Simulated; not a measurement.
Input for the program: R-CCSD(T)/aug-cc-pV(D+d)Z on SiH4 (SMILES [SiH4]) with ghost functions, monomers drawn apart or pushed together. Files ending in .json are basis or fitting sets from the Basis Set Exchange.

Input:
```yaml
crystal:
  periodic: [false, false, false]
  atoms:
    - {symbol: Si, position_ang: [-0.13344965, 0.05215528, 0.16521351]}
    - {symbol: H, position_ang: [-1.49452903, -0.35409565, 0.58001905]}
    - {symbol: H, position_ang: [-0.06494790, 0.10308216, -1.31344277]}
    - {symbol: H, position_ang: [0.85174509, -0.93032241, 0.66899718]}
    - {symbol: H, position_ang: [0.17409128, 1.39002023, 0.71758852]}
basis:
  gaussian:
    orbitals: aug-cc-pV_D+d_Z.json
    ghost_atoms:
      - {symbol: P, position_ang: [-0.35402194, -0.11131326, 4.88986423]}
      - {symbol: H, position_ang: [0.81862255, 0.25802585, 4.18274005]}
      - {symbol: H, position_ang: [-0.59142471, -1.24499031, 4.07116889]}
      - {symbol: H, position_ang: [-1.18924927, 0.72984238, 4.11122633]}
magnetization: {spin_polarized: false}
correlation: {method: ccsd_t, electrons: outside_noble_gas}
scf: {lower_state_search: off}
```

Output:

```
WARN dft: RAYON_NUM_THREADS=1 ignored (pool sized by the plan → 1); use --threads N
Functional definition: HF
these checks for a lower state are left out or cut short: stability, starts, cluster_reference, orbital_swaps, neighbouring_geometries, increment
integrals: 0.23 GiB planned
1109 factors; integrals over basis functions are off by at most 9.6e-4 eV
mean field: 0.25 GiB planned
mean field evaluation 1: about -7924.6893 eV, gradient 9.7e0 eV
mean field evaluation 2: about -7924.6886 eV, gradient 9.7e0 eV
mean field evaluation 4: about -7925.3268 eV, gradient 3.2e-1 eV
mean field evaluation 8: about -7925.3273 eV, gradient 1.5e-5 eV
mean field -7925.32733240 eV, -291.2504074859 hartree, gradient 7.5e-7 eV, S^2 0.000000; 0 other end points of the search recorded, 0 dependent functions left out
5 core orbitals not correlated
reference -7925.32733240 eV, -291.2504074859 hartree; 4, 4 occupied and 118, 118 virtual orbitals, 1109 factors
second order -3.30998232 eV of doubles, -0.00000000 eV of singles
coupled cluster: 0.72 GiB planned
cycle   1  -3.95098332 eV  change   -6.4e-1 eV  update   5.6e-2
cycle   2  -4.17578180 eV  change   -2.2e-1 eV  update   1.9e-2
cycle   3  -4.17971761 eV  change   -3.9e-3 eV  update   4.2e-3
cycle   4  -4.17858715 eV  change    1.1e-3 eV  update   1.4e-3
cycle   5  -4.17838952 eV  change    2.0e-4 eV  update   4.0e-4
cycle   6  -4.17834659 eV  change    4.3e-5 eV  update   8.6e-5
cycle   7  -4.17834978 eV  change   -3.2e-6 eV  update   2.5e-5
cycle   8  -4.17835489 eV  change   -5.1e-6 eV  update   6.9e-6
perturbative correction -0.07897358 eV, -0.0029022255 hartree
Total energy: -7929.58466087 eV, -291.4068614214 hartree
Checks for a lower state left out: stability, starts, cluster_reference, orbital_swaps, neighbouring_geometries, increment
```

Self-consistency was reached.

Cost: around 4 core-seconds (rough).
